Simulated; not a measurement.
Spectroscopic constants of NaF, closed-shell singlet (the spin of the measured ground state).

D_e counts from the fitted minimum to each atom's lowest state at the same level, without counterpoise. The singlet is restricted.

Correlated levels freeze the inner cores; with def2 sets outer-core shells near the valence are correlated too.

Run with Gaussian orbitals. Values without a source in brackets are computed.

PBE/def2-TZVPP gives 112.59 kcal/mol for the bond energy D_e.

Problem. Where do these levels fall relative to PBE: r2SCAN/def2-TZVPP, PBE0/def2-TZVPP, wB97M-V/def2-TZVPP, B2PLYP/def2-TZVPP, CCSD(T)/def2-QZVPP.

Solution. r2SCAN/def2-TZVPP -2.40; PBE0/def2-TZVPP -7.07; wB97M-V/def2-TZVPP -1.36; B2PLYP/def2-TZVPP -3.01; CCSD(T)/def2-QZVPP -0.33 kcal/mol. 0 of 5 lie above PBE; the widest gap is to PBE0/def2-TZVPP. Against measured D0 [from 0 K enthalpies of formation in NIST CCCBDB] plus the zero-point energy at CCSD(T)/def2-QZVPP; spin–orbit terms not removed, 114.05 kcal/mol, PBE is off by -1.45 kcal/mol.
